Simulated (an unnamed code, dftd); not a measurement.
System: C3H3, charge 0, doublet. C3H3 (SMILES C1C=[C]1, doublet).
B3LYP-D3(BJ)/def2-TZVP minimum from the unnamed code:
```xyz
6

C     -0.0052    -0.1070     0.8407
C     -0.0136    -0.6985    -0.5211
C      0.0146     0.5694    -0.6193
H      0.9105    -0.0873     1.4256
H     -0.9230    -0.0470     1.4195
H      0.0376     1.5512    -1.0470
```
Charge 0, spin multiplicity 2.

Property: enthalpy of formation at 298 K (by atomisation, with harmonic B3LYP-D3(BJ) thermal terms and the atoms' measured values of the G2/97 table; no spin-orbit terms), in kJ/mol. Radicals and triplets start from unrestricted determinants; spin-orbit coupling is neglected. Cores are frozen in correlated methods. Rows without X2C or -DK are non-relativistic. CBS(X,Y): correlation extrapolated as X^-3, Hartree-Fock from the larger set. A bracket is a step between two methods taken in the basis named. The functionals are non-relativistic, so their misses hold any scalar relativity. Double hybrids freeze cores in their MP2 part. '+ core + X2C': CCSD(T) terms for core correlation (cc-pwCVTZ) and scalar relativity (cc-pVTZ-DK). Where a partner has so few electrons that a lower coupled-cluster level is exact, that level stands in. The UHF reference of C3H3 ([C]1=CC1, doublet) is spin-contaminated (<S^2> up to 0.14 over the pure value in the sets run).

```json
[
 {"level": "CAM-B3LYP-D4/def2-TZVPD", "program": "unnamed code + dftd4", "enthalpy of formation at 298 K (kJ/mol)": "518.0", "difference against the last row": "-1.8"},
 {"level": "B2PLYP-D4/def2-TZVPD", "program": "unnamed code + dftd4", "enthalpy of formation at 298 K (kJ/mol)": "540.5", "difference against the last row": "20.7"},
 {"level": "MP2/cc-pVDZ", "program": "unnamed code", "enthalpy of formation at 298 K (kJ/mol)": "689.5", "difference against the last row": "169.7"},
 {"level": "CCSD/cc-pVTZ", "program": "unnamed code", "enthalpy of formation at 298 K (kJ/mol)": "645.4", "difference against the last row": "125.6"},
 {"level": "CCSDT(Q)/cc-pVDZ", "program": "unnamed code", "enthalpy of formation at 298 K (kJ/mol)": "723.2", "difference against the last row": "203.4"},
 {"level": "CCSD(T)/CBS(aug-cc-pVTZ,aug-cc-pVQZ) + [CCSDT(Q) - CCSD(T)]/aug-cc-pVDZ + core + X2C", "program": "unnamed code", "enthalpy of formation at 298 K (kJ/mol)": "519.8", "difference against the last row": "0.0"}
]
```
